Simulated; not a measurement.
Breaking the N1–H2 bond in NH2 (SMILES [NH2]) (multiplicity 2 held, fragments rigid). Energies count from the point at 1.028 Å.
Geometry at that point (charge 0, multiplicity 2):
```json
[
 {"atom": "N", "x (Å)": "-0.0006", "y (Å)": "0.1419", "z (Å)": "0.0000"},
 {"atom": "H", "x (Å)": "-0.8040", "y (Å)": "-0.5001", "z (Å)": "0.0000"},
 {"atom": "H", "x (Å)": "0.8084", "y (Å)": "-0.4930", "z (Å)": "0.0000"}
]
```

Unrestricted levels (U-) break spin symmetry where that is lower. Active spaces are followed from a long bond inwards. Curves can end on different states.

Cores are frozen in the correlated methods.

Codes used: unnamed code (Gaussian basis) for Hartree–Fock, density functionals and correlated methods. Each number belongs to the level named beside it.

U-PBE/cc-pVTZ gives 414.5 kJ/mol for the energy at R = 3.291 Å.

Predict the shift from PBE, with its sign, for: U-r2SCAN/cc-pVTZ, U-B3LYP/cc-pVTZ, U-wB97X-V/cc-pVTZ, U-MP2/cc-pVTZ, U-CCSD(T)/cc-pVTZ, SC-NEVPT2 on CASSCF(3,3)/cc-pVTZ, FIC-MRCISD+Q on CASSCF(3,3)/cc-pVTZ.

U-r2SCAN/cc-pVTZ -3.7; U-B3LYP/cc-pVTZ -1.3; U-wB97X-V/cc-pVTZ -1.5; U-MP2/cc-pVTZ -14.3; U-CCSD(T)/cc-pVTZ -13.2; SC-NEVPT2 on CASSCF(3,3)/cc-pVTZ -17.7; FIC-MRCISD+Q on CASSCF(3,3)/cc-pVTZ -16.1 kJ/mol. 0 of 7 lie above PBE; the widest gap is to SC-NEVPT2 on CASSCF(3,3)/cc-pVTZ.

Doubts at one or more of the structures used: a spin-contaminated determinant (U-PBE/cc-pVTZ, U-r2SCAN/cc-pVTZ, U-B3LYP/cc-pVTZ, U-wB97X-V/cc-pVTZ, U-MP2/cc-pVTZ, U-CCSD(T)/cc-pVTZ).

The program is a first-principles code.
